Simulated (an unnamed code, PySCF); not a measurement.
Species: C₃H₁₀NSi, net charge 0, doublet state. It need not be the lowest isomer of its formula. 
Geometry from a B3LYP-D3(BJ)/def2-TZVP (unnamed code) optimisation:
```xyz
15

Si     0.0021    -0.0137     0.0588
C      1.7430     0.2780    -0.5891
C     -0.9789    -1.0559    -1.1629
C     -0.8584     1.6174     0.3623
N      0.0352    -0.8912     1.5870
H      1.7131     0.8622    -1.5125
H      2.2516    -0.6640    -0.8048
H      2.3469     0.8307     0.1335
H     -1.0843    -0.5170    -2.1082
H     -1.9796    -1.2704    -0.7842
H     -0.4817    -2.0055    -1.3697
H     -1.8643     1.4561     0.7551
H     -0.9428     2.1985    -0.5591
H     -0.3098     2.2190     1.0900
H      0.6405    -1.7160     1.5663
```
Charge 0, spin multiplicity 2.


Wanted: enthalpy of formation at 298 K (from the atomisation energy, B3LYP-D3(BJ)/def2-TZVP harmonic zero-point and thermal terms from the unnamed code, and the atoms' enthalpies of formation in the G2/97 table, which holds older values for B and Si; no spin-orbit terms, and no core term in the frozen-core levels), in kJ/mol. Correlated levels leave the core frozen unless marked. UHF or UKS for open shells. Spin-orbit coupling is left out. No relativistic terms. The coupled-cluster limit lacks core correlation, which all-electron functionals hold. CBS marks a two-point X^-3 extrapolation of the correlation energy; Hartree-Fock from the larger set. The bracket is a focal-point correction in the basis named.

```csv
level,program,enthalpy of formation at 298 K (kJ/mol),minus last row
HF/cc-pV(Q+d)Z,unnamed code,1362.8,1364.4
PBE/def2-TZVPD,unnamed code,-45.9,-44.3
PBE-D4/def2-TZVPD,unnamed code + dftd4,-76.2,-74.6
revPBE-D3(BJ)/def2-TZVPD,unnamed code + dftd3,42.7,44.3
r2SCAN/def2-TZVPD,unnamed code,-8.8,-7.2
PBE0-D3(BJ)/def2-TZVPD,unnamed code + dftd3,-19.8,-18.2
PBE0-D4/def2-TZVP,unnamed code + dftd4,-14.7,-13.1
TPSSh-D3(BJ)/def2-TZVPD,PySCF + dftd3,-60.2,-58.6
TPSSh-D4/def2-TZVPD,PySCF + dftd4,-60.1,-58.5
HSE06-D4/def2-TZVPD,unnamed code + dftd4,-20.7,-19.1
CAM-B3LYP/def2-TZVPD,unnamed code,-10.0,-8.4
B2GP-PLYP-D4/def2-TZVPD,unnamed code + dftd4,72.0,73.6
SCS-MP2/STO-3G,unnamed code,-203.0,-201.4
CCSD/cc-pV(D+d)Z,unnamed code,480.7,482.3
"RI-MP2/CBS(cc-pV(T+d)Z,cc-pV(Q+d)Z)+[CCSD(T)-MP2]/cc-pV(D+d)Z",unnamed code,-1.6,0.0
```
